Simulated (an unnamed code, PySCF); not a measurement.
Breaking the P1–H2 bond in PH3 (SMILES P) (multiplicity 1 held, fragments rigid). Energies count from the point at 1.419 Å.
Geometry at that point (charge 0, multiplicity 1):
```xyz
4

P     -0.001     0.000     0.128
H     -0.481     1.088    -0.646
H      1.191    -0.124    -0.632
H     -0.694    -0.966    -0.646
```

Restricted levels (R-, RO-) in cc, def2 and unpolarised 6-31G sets keep to the state of the molecule at rest. U- levels take the lowest unrestricted solution at each point, which mixes spins at long bonds. Active spaces are followed from a long bond inwards. Curves can end on different states.

Correlated levels freeze the cores. Rows in 6-31G* carry no dispersion term and start afresh at each structure (6-31G* with six Cartesian d functions). MP2/6-31G* freezes PySCF's default core.

Codes used: the unnamed code with Gaussian orbitals; PySCF for 6-31G* rows.

| level | energy at R = 4.540 Å (kJ/mol) |
|---|---|
| U-HF/cc-pV(T+d)Z | 265.7 |
| U-r2SCAN/cc-pV(T+d)Z | 353.2 |
| R-wB97X-V/cc-pV(T+d)Z | 658.6 |
| U-wB97X-V/cc-pV(T+d)Z | 366.4 |
| R-MP2/6-31G* | (withheld) |
| R-MP2/cc-pV(T+d)Z | (withheld) |
| U-MP2/cc-pV(T+d)Z | 352.3 |
| U-CCSD/cc-pV(T+d)Z | 356.1 |
| FIC-MRCISD+Q on CASSCF(2,2)/cc-pV(T+d)Z | 358.2 |

**Question.** Some entries are withheld; supply them.

**Answer.** 
- R-MP2/6-31G*, energy at R = 4.540 Å (kJ/mol): 428.0
- R-MP2/cc-pV(T+d)Z, energy at R = 4.540 Å (kJ/mol): 485.5

Doubts at one or more of the structures used: a spin-contaminated determinant (U-HF/cc-pV(T+d)Z, U-r2SCAN/cc-pV(T+d)Z, U-wB97X-V/cc-pV(T+d)Z, U-MP2/cc-pV(T+d)Z, U-CCSD/cc-pV(T+d)Z); a restricted determinant that unrestricted orbitals would lower (R-wB97X-V/cc-pV(T+d)Z, R-MP2/6-31G*, R-MP2/cc-pV(T+d)Z).
